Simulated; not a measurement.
Start from `CC(C)C(N)=O` and change one atom or group to get `CC(C)C=O`.

PBE0-D4/def2-TZVP geometries, multiplicity 1. Each molecule was computed in one conformer, which needn't be the lowest.

```
                                          property  `CC(C)C(N)=O`
               HOMO–LUMO gap (PBE/def2-TZVPP) / eV           5.35
                 LUMO energy (PBE/def2-TZVPP) / eV          -0.26
           HOMO–LUMO gap (ωB97M-V/def2-TZVPP) / eV          11.82
              HOMO–LUMO gap (PBE0/def2-TZVPP) / eV           7.99
               HOMO energy (B3LYP/def2-TZVPP) / eV          -6.98
size of the dipole moment (ωB97M-V/def2-TZVPP) / D           3.68
```

What does the change do to each property? (Estimate.)

The calculation gave: 
| property | `CC(C)C=O` | shift |
| --- | --- | --- |
| HOMO–LUMO gap (PBE/def2-TZVPP) / eV | 3.94 | -1.41 |
| LUMO energy (PBE/def2-TZVPP) / eV | -1.83 | -1.57 |
| HOMO–LUMO gap (ωB97M-V/def2-TZVPP) / eV | 11.36 | -0.46 |
| HOMO–LUMO gap (PBE0/def2-TZVPP) / eV | 6.71 | -1.28 |
| HOMO energy (B3LYP/def2-TZVPP) / eV | -7.13 | -0.15 |
| size of the dipole moment (ωB97M-V/def2-TZVPP) / D | 2.77 | -0.91 |

With PBE0 the HOMO falls by 0.12 eV and the LUMO falls by 1.41 eV, so the gap narrows by about 1.29 eV. PBE moves the HOMO by -0.16 eV and ωB97M-V by -0.09 eV. The zero-point energy changes by -47.8 kJ/mol with -6 modes. Dipoles are sizes alone; their direction can turn.

B3LYP here is the variant with VWN-RPA as its local correlation; programs differ in this.

Positive LUMOs are unbound, so they and the gaps depend on the basis.

Wall-clock times of runs on species here (13 to 15 atoms): PBE0-D4/def2-TZVPP single point (2 runs), 1.9 to 2.1 s each on 2 to 4 threads, plus one NVIDIA H100 GPU for one of the runs; PBE0-D4/def2-TZVP vibrational analysis (2 runs), 82 s to 2.2 min each on 2 to 4 threads, plus one NVIDIA H100 GPU for one of the runs. They ran on AMD EPYC 7R13 or Intel Xeon Platinum 8375C. The hosts and some GPUs were shared, so the times are rough. The program was a development build.
